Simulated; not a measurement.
# SiN₂ (singlet): the correlation ladder, cc-pVDZ

The task here is to estimate one member of a computed series from the others.

Method: cc-pVDZ, core rule «outside noble gas», up to 7 orbitals frozen; program: unnamed code, Gaussian basis.

The runs, in order: UHF; CCSD(T) on RHF; CCSD(T) on UHF; BCCD(T) on RHF; CISD; CCSDT(Q) on RHF; CCSDT(Q) on UHF.

28 further runs of the same task are left out: 9 for a known fault of the program, 6 that didn't finish, 13 set aside as unsound or not needed.

## The system

The geometry is a PBE0/def2-TZVP stationary point (not a proven minimum) of the parent state, kept for this charge and spin.

3 atoms, charge 0, spin multiplicity 1.

Atoms are counted from 1 here; the program's logs count them from 0.

Bond lengths: N1–N2 1.137 Å, N2–Si3 1.741 Å. Angles: N1–N2–Si3 180.0°.

Set-up of the first run:

The input, in.yaml:

```yaml
crystal:
  periodic: [false, false, false]
  atoms:
    - {symbol: N, position_ang: [0.000000, 0.000000, -1.338000]}
    - {symbol: N, position_ang: [0.000000, 0.000000, -0.201300]}
    - {symbol: Si, position_ang: [0.000000, 0.000000, 1.539300]}
basis:
  gaussian: {orbitals: cc-pVDZ}
magnetization: {spin_polarized: true, initial_magnetization: 0}
hamiltonian: {xc: hf}
output: {orbitals: {seedname: orbitals}}
```

Launch:

```console
> dft run in.yaml --threads 1 --pin off --events-out ev --progress --plain --max-ram 2393MiB
```

Steps of the session up to this table: UHF; CCSD(T) on RHF; CCSD(T) on UHF; BCCD(T) on RHF; CISD; CCSDT(Q) on RHF; CCSDT(Q) on UHF.

One of the session's tables, all rows but one given; the rest of the session is left out.

| method | from RCCSDT(Q) (kcal/mol) |
| --- | --- |
| RHF | +276.26 |
| UHF | +251.82 |
| RMP2 | +28.21 |
| UMP2 | +21.04 |
| CISD | +48.53 |
| RCCSD | +18.05 |
| UCCSD | +4.81 |
| RCCSD(T) | +5.05 |
| UCCSD(T) | ? |
| BCCD(T) | +5.06 |
| RCCSDT | +3.33 |
| UCCSDT | -11.34 |
| RCCSDT(Q) | 0 |
| UCCSDT(Q) | -15.17 |

Estimate the missing values for UCCSD(T).

As computed: from RCCSDT(Q) (kcal/mol): -7.34. In the column «from RCCSDT(Q) (kcal/mol)» it lies between UCCSDT (-11.34) and RCCSDT(Q) (0).

Among the levels timed on like hardware and quicker than the yardstick, those that no quicker one beats, quickest first: CISD (0.93 s, +48.53 kcal/mol); BCCD(T) (1.4 s, +5.06 kcal/mol); RCCSD(T) (1.7 s, +5.05 kcal/mol).

The program flags UCCSD(T), UCCSDT(Q) as in doubt (see the logs), so those rows may rest on another solution; read them beside their warnings.

To keep in mind: The determinant is far from a pure spin state, so its energy mixes those of several spin states (harmless only where they are near-degenerate, as at dissociation). The program flags UCCSD(T), UCCSDT(Q) as in doubt, so those rows may rest on another solution; read them beside their warnings. Warnings: restricted reference is unstable; spin contamination; large T1 diagnostic. Restricted and unrestricted rows rest on different reference determinants; where their highest levels disagree by more than a few hundredths of an eV, they describe different states and don't form one ladder. Warnings in the runs' records: large difference.

Run times: 7 timed runs behind this (inputs of 3 atoms) took 0.93 to 29 s of wall time each (median 1.7 s), on one thread of Intel Xeon 6975P-C. Of these: BCCD(T)/cc-pVDZ, 1.4 s; CCSD(T)/cc-pVDZ (2 runs), 1.7 to 5.5 s each; CCSDT(Q)/cc-pVDZ (2 runs), 8.5 to 29 s each. The times give a sense of scale, and aren't a controlled comparison. The hosts were shared, so the times are rough. The program was a development build.
